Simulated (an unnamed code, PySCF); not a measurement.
Molecule: C4H2, net charge 0, singlet state. SMILES: C(C#C)#C
Coordinates optimised at B3LYP-D3(BJ)/def2-TZVP (unnamed code):
```xyz
6

C      0.0000     0.0000    -1.8866
C      0.0000     0.0000    -0.6818
C      0.0000     0.0000     0.6818
C      0.0000     0.0000     1.8866
H      0.0000     0.0000    -2.9488
H      0.0000     0.0000     2.9488
```
Charge 0, spin multiplicity 1.
Unstable Hartree-Fock reference: C#CC#C.

Property: enthalpy of formation at 298 K (from the atomisation energy, B3LYP-D3(BJ)/def2-TZVP harmonic zero-point and thermal terms from PySCF, and the atoms' enthalpies of formation in the G2/97 table; no spin-orbit terms, and no core term in the frozen-core levels), in kcal/mol. Correlated levels leave the core frozen unless marked. UHF or UKS for open shells. No spin-orbit coupling. Non-relativistic. The coupled-cluster limit lacks core correlation, which all-electron functionals hold. CBS marks a two-point X^-3 extrapolation of the correlation energy; Hartree-Fock from the larger set. The bracket is a focal-point correction in the basis named.

Measured: 110.0 kcal/mol (Active Thermochemical Tables 1.112 (ions: stationary electron), as tabulated in the package chemicals); it holds spin-orbit and relativistic effects, which these rows lack, and core correlation, which the frozen-core levels lack.

```csv
level,program,enthalpy of formation at 298 K (kcal/mol),error against measurement
HF/6-31G*,unnamed code,320.0,210.0
HF/cc-pVDZ,unnamed code,327.7,217.7
PBE/def2-TZVPD,unnamed code,80.3,-29.7
PBE-D4/def2-TZVPD,unnamed code + dftd4,78.3,-31.7
revPBE-D4/def2-TZVPD,unnamed code + dftd4,100.5,-9.5
TPSS/def2-TZVPD,PySCF,108.4,-1.6
r2SCAN-D3(BJ)/def2-TZVPD,unnamed code + dftd3,107.7,-2.3
B3LYP-D4/def2-TZVPD,unnamed code + dftd4,109.5,-0.5
B3LYP/def2-TZVPD,unnamed code,112.8,2.8
PBE0/STO-3G,unnamed code,30.4,-79.6
PBE0/def2-QZVPP,unnamed code,103.1,-6.9
BHLYP-D3(BJ)/def2-TZVPD,unnamed code + dftd3,141.4,31.4
BHLYP/def2-TZVPD,unnamed code,144.4,34.4
MN15-D3(BJ)/def2-TZVPD,PySCF + dftd3,109.2,-0.8
MP2/aug-cc-pVTZ,unnamed code,102.4,-7.6
SCS-MP2/6-31G,unnamed code,185.9,75.9
SCS-MP2/aug-cc-pVTZ,unnamed code,114.4,4.4
CCSD(T)/STO-3G,unnamed code,115.6,5.6
CCSD(T)/aug-cc-pVDZ,unnamed code,174.4,64.4
CCSD(T)/cc-pwCVTZ,unnamed code,132.1,22.1
"RI-MP2/CBS(aug-cc-pVTZ,aug-cc-pVQZ)+[CCSD(T)-MP2]/aug-cc-pVTZ",unnamed code,114.1,4.1
```
